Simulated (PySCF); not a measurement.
# M06-2X/cc-pVTZ run of BOF (fluoro(oxo)borane)

Aim: the energy change on altering one bond length of BOF (fluoro(oxo)borane) at M06-2X/cc-pVTZ, from 2 runs. The job is set up through a Python script.

Program for the calculation: PySCF 2.14.0.

4 further runs of the same task are left out: 1 that didn't finish, 3 set aside as unsound or not needed. Runs told in other sessions of the task aren't counted.

### 1 Starting point

BOF has 3 atoms, charge 0, and is taken as a singlet. As SMILES, `O=BF`. The shape is that of a PBE0-D4/def2-TZVP optimisation.

Bond lengths: O1–B2 1.206 Å, B2–F3 1.282 Å. Angles: O1–B2–F3 180.0°.

### 2 The energy at M06-2X/cc-pVTZ

Contents of job.py:

```python
from pyscf import gto, dft

mol = gto.M(
    atom=[
    ('O', (0.983100, -0.565100, 0.479900)),
    ('B', (0.020300, -0.011600, 0.009900)),
    ('F', (-1.003400, 0.576800, -0.489800)),
],
    max_memory=1860,
    verbose=3,
    charge=0,
    basis='cc-pvtz',
)

ks = dft.RKS(mol, xc='m06-2x')
ks.grids.level = 5
ks.conv_tol = 1e-10
ks.kernel()
if not ks.converged:
    ks = ks.newton().run(ks.mo_coeff, ks.mo_occ)

etot = ks.e_tot
print('E(%s) = %.9f' % ('M06-2X', etot))
```

Started as:

```console
$ OMP_NUM_THREADS=1 python job.py
```

Log:

```text
converged SCF energy = -200.019971618531
E(M06-2X) = -200.019971619
```

It took 15 s on 1 thread of Arm Neoverse V2, shared host; peak memory 0.46 GiB.

### 3 The distorted shape

Contents of input.py:

```python
from pyscf import gto, dft

molecule = gto.Mole()
molecule.atom = 'O 2.138439 -1.229288 1.043890; B 0.020300 -0.011600 0.009900; F -1.003400 0.576800 -0.489800'
molecule.max_memory = 1860
molecule.basis = 'cc-pvtz'
molecule.verbose = 3
molecule.build()

mf = dft.RKS(molecule, xc='m06-2x')
mf.conv_tol = 1e-10
mf.grids.level = 5
mf.kernel()
if not mf.converged:
    mf = mf.newton().run(mf.mo_coeff, mf.mo_occ)

e_tot = mf.e_tot
print('E(%s) = %.9f' % ('M06-2X', e_tot))
```

Started as:

```console
$ OMP_NUM_THREADS=1 python input.py
```

Log:

```text
converged SCF energy = -199.671274545827
E(M06-2X) = -199.671274546
```

Wall time 23 s (1 thread of Arm Neoverse V2, shared host); peak memory 0.47 GiB.

### 4 What came out

Level: M06-2X/cc-pVTZ.

```
                                                         quantity          value
                                        first shape: total energy  -200.01997 Eh
                                       first shape: dipole moment         2.15 D
                                         first shape: HOMO energy      -11.89 eV
                                         first shape: LUMO energy        0.68 eV
                                       first shape: HOMO–LUMO gap       12.57 eV
                                    distorted shape: total energy  -199.67127 Eh
                                   distorted shape: dipole moment         2.96 D
                                     distorted shape: HOMO energy      -10.38 eV
                                     distorted shape: LUMO energy       -3.52 eV
                                   distorted shape: HOMO–LUMO gap        6.86 eV
energy change with the O1–B2 bond stretched from 1.206 to 2.653 Å       9.489 eV
```

With the O1–B2 bond stretched from 1.206 to 2.653 Å the energy rises by 9.49 eV (916 kJ/mol). The first shape isn't relaxed at this level, so the change isn't measured from a minimum. A restricted reference can't describe the breaking bond well at this length. Mulliken charges (first shape) run from -0.27 on O1 to +0.43 on B2.
